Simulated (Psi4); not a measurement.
# CH5Al (SMILES [H][Al]([H])[CH3]): HF/6-311+G(d,p) (density fitting)

What is the vertical ionisation energy of CH5Al at HF/6-311+G** (density fitting)? 

The calculation is run with Psi4 1.11.

4 further runs of the same task are left out: 1 that didn't finish, 3 set aside as unsound or not needed.

## 1. The structure to begin with

CH5Al has 7 atoms, charge 0, and is taken as a singlet. SMILES: `[H][Al]([H])[CH3]`. The shape comes from GFN2-xTB, which is rough for such elements, and wasn't checked as a minimum.

Bond lengths: Al1–C4 1.985 Å, Al1–H2 1.551 Å, Al1–H3 1.551 Å, C4–H5 1.097 Å, C4–H6 1.098 Å, C4–H7 1.098 Å. Angles: Al1–C4–H5 113.2°, Al1–C4–H6 112.2°, Al1–C4–H7 112.2°, H2–Al1–C4 123.8°, H3–Al1–C4 123.7°, H5–C4–H6 106.1°, H5–C4–H7 105.9°, H6–C4–H7 106.7°, H2–Al1–H3 112.5°.

## 2. Energy and gradient at HF/6-311+G(d,p) (density fitting)

job.py

```python
import psi4

psi4.set_memory(1600000000)
psi4.set_num_threads(1)
psi4.set_output_file('run.log', False)

m = psi4.geometry("""
Al
H 1 1.551489
H 1 1.551494 2 112.53018
C 1 1.984538 2 123.75085 3 -179.50304
H 4 1.097197 1 113.23503 2 -85.71209
H 4 1.097862 5 106.09659 1 123.4517
H 4 1.098086 5 105.94103 6 113.2066
units angstrom
no_reorient
no_com
""")

psi4.set_options({
    'reference': 'rhf',
    'scf_type': 'mem_df',
})

e_tot, wfn = psi4.gradient("scf/6-311+G**", return_wfn=True)
print('gradient / Eh bohr^-1')
print(e_tot.np.round(6))
print(f'energy = {wfn.energy():.10f} Eh')
```

The run is started by

```
python job.py
```

run.log (excerpt; [...] marks lines left out):

```text
[...]
  Running in c1 symmetry.
[...]
  Nuclear repulsion =   50.267348425548739
[...]
  Multiplicity = 1
[...]
  Nalpha       = 12
  Nbeta        = 12
[...]
    Number of basis functions: 82
[...]
   @DF-RHF iter   1:  -282.60117168559032   -7.59280e-01   5.05295e-03 DIIS/ADIIS
[...]
   @DF-RHF iter  10:  -282.69425121560965   -8.18545e-12   4.12008e-09 DIIS
[...]
    Orbital Energies [Eh]
    ---------------------
    Doubly Occupied:
       1A    -58.461250     2A    -11.197818     3A     -4.874663
       4A     -3.190588     5A     -3.188423     6A     -3.187690
       7A     -0.919476     8A     -0.554020     9A     -0.539684
      10A     -0.538034    11A     -0.419080    12A     -0.414027
[...]
  @DF-RHF Final Energy:  -282.69425121560965
   => Energetics <=
    Nuclear Repulsion Energy =             50.2673484255487395
    One-Electron Energy =                -490.9536954082522584
    Two-Electron Energy =                 157.9920957670938719
    Total Energy =                       -282.6942512156096541
[...]
 Multipole Moments:
 ------------------------------------------------------------------------------------
     Multipole            Electronic (a.u.)      Nuclear  (a.u.)        Total (a.u.)
 ------------------------------------------------------------------------------------
 L = 1.  Multiply by 2.5417464519 to convert [e a0] to [Debye]
 Dipole X            :          0.0441928           -0.0356629            0.0085299
 Dipole Y            :          1.9521563           -2.1966037           -0.2444474
 Dipole Z            :          1.3049659           -1.4668952           -0.1619293
 Magnitude           :                                                    0.2933401
[...]
  -Total Gradient:
     Atom            X                  Y                   Z
    ------   -----------------  -----------------  -----------------
       1       -0.000233474737     0.008072315846     0.005297044782
       2       -0.000176877195     0.004923401820    -0.010166285522
       3       -0.000172501098    -0.007530107105     0.008396846558
       4        0.003251097258     0.003845340371     0.003205809820
       5        0.003238467013    -0.003624596154    -0.002200703508
       6       -0.002635871187    -0.000531439205    -0.005664262875
       7       -0.003270840054    -0.005154915572     0.001131550745
[...]
```

The script printed:

```text
gradient / Eh bohr^-1
[[-0.000233  0.008072  0.005297]
 [-0.000177  0.004923 -0.010166]
 [-0.000173 -0.00753   0.008397]
 [ 0.003251  0.003845  0.003206]
 [ 0.003238 -0.003625 -0.002201]
 [-0.002636 -0.000531 -0.005664]
 [-0.003271 -0.005155  0.001132]]
energy = -282.6942512156 Eh
```

Run time: 4.2 s. Hardware: 1 thread of Intel Xeon 6975P-C (Granite Rapids), shared host; peak memory 0.23 GiB.

## 3. The doublet cation at the same level

ch5al.py

```python
import psi4

psi4.set_memory('1600 MB')
psi4.set_num_threads(1)
psi4.core.set_output_file('ch5al.out', False)

molecule = psi4.geometry("""
1 2
Al     0.532240     0.925980    -0.002840
H      2.079610     1.030730     0.039470
H     -0.157080     2.315610    -0.032820
C     -0.456800    -0.794540    -0.002750
H     -0.578610    -1.223840    -1.005100
H     -1.469240    -0.690290     0.408830
H      0.049890    -1.563640     0.595200
units angstrom
no_reorient
no_com
""")

psi4.set_options({
    'reference': 'uhf',
    'scf_type': 'mem_df',
})

energy_value = psi4.gradient('scf/6-311+G**')
print('gradient / Eh bohr^-1')
print(energy_value.np.round(6))
```

The run is started by

```
python ch5al.py
```

ch5al.out (excerpt; [...] marks lines left out):

```text
[...]
  Running in c1 symmetry.
[...]
  Nuclear repulsion =   50.267355864409339
[...]
  Multiplicity = 2
[...]
  Nalpha       = 12
  Nbeta        = 11
[...]
    Number of basis functions: 82
[...]
   @DF-UHF iter   1:  -282.18739745955531   -3.45505e-01   5.20358e-03 ADIIS/DIIS
[...]
   @DF-UHF iter  20:  -282.31651256654402   -9.05516e-11   5.28819e-09 DIIS
[...]
   @S^2 Observed:                8.257477546E-01
[...]
  @DF-UHF Final Energy:  -282.31651256654402
   => Energetics <=
    Nuclear Repulsion Energy =             50.2673558644093390
    One-Electron Energy =                -484.8767576287388579
    Two-Electron Energy =                 152.2928891977855415
    Total Energy =                       -282.3165125665439632
  UHF NO Occupations:
  HONO-2 :   10  A 1.9993923
  HONO-1 :   11  A 1.9620709
[...]
 Multipole Moments:
 ------------------------------------------------------------------------------------
     Multipole            Electronic (a.u.)      Nuclear  (a.u.)        Total (a.u.)
 ------------------------------------------------------------------------------------
 L = 1.  Multiply by 2.5417464519 to convert [e a0] to [Debye]
 Dipole X            :         -6.6237645            7.7533384            1.1295739
 Dipole Y            :        -11.5458781           13.4908871            1.9450090
 Dipole Z            :          0.0840102           -0.0904045           -0.0063943
 Magnitude           :                                                    2.2492306
[...]
  -Total Gradient:
     Atom            X                  Y                   Z
    ------   -----------------  -----------------  -----------------
       1        0.045438692730     0.077623603021     0.000656708025
       2       -0.036803922661    -0.018517925173    -0.000785512902
       3        0.002127447531    -0.040695454960     0.000471182933
       4       -0.002430010967    -0.003398041827    -0.000356712887
       5       -0.002730926787    -0.005751716647    -0.003628765034
       6       -0.006469877627    -0.002522917100     0.001391828443
       7        0.000868597785    -0.006737547309     0.002251271423
[...]
```

The script printed:

```text
gradient / Eh bohr^-1
[[ 0.045439  0.077624  0.000657]
 [-0.036804 -0.018518 -0.000786]
 [ 0.002127 -0.040695  0.000471]
 [-0.00243  -0.003398 -0.000357]
 [-0.002731 -0.005752 -0.003629]
 [-0.00647  -0.002523  0.001392]
 [ 0.000869 -0.006738  0.002251]]
```

Wall time 5.4 s (1 thread of Intel Xeon 6975P-C (Granite Rapids), shared host); peak memory 0.23 GiB.

## 4. What came out

At HF/6-311+G** (density fitting):

```
                                          quantity          value
                       singlet CH5Al: total energy  -282.69425 Eh
                      singlet CH5Al: dipole moment         0.75 D
                        singlet CH5Al: HOMO energy      -11.27 eV
                        singlet CH5Al: LUMO energy        0.84 eV
                      singlet CH5Al: HOMO–LUMO gap       12.11 eV
           singlet CH5Al: largest force on an atom     0.581 eV/Å
                      doublet cation: total energy  -282.31651 Eh
doublet cation: HOMO energy (highest over α and β)      -16.60 eV
 doublet cation: LUMO energy (lowest over α and β)       -9.24 eV
                              doublet cation: ⟨S²⟩          0.826
          doublet cation: largest force on an atom     4.625 eV/Å
vertical ionisation energy (to the doublet cation)      10.279 eV
```

**Reading.** The vertical ionisation energy comes to 10.28 eV (992 kJ/mol). The largest force (singlet CH5Al) is 0.58 eV/Å: the shape isn't a stationary point for this species at this level. The negative HOMO energy of the first species, 11.27 eV, lies 0.99 eV above that difference.
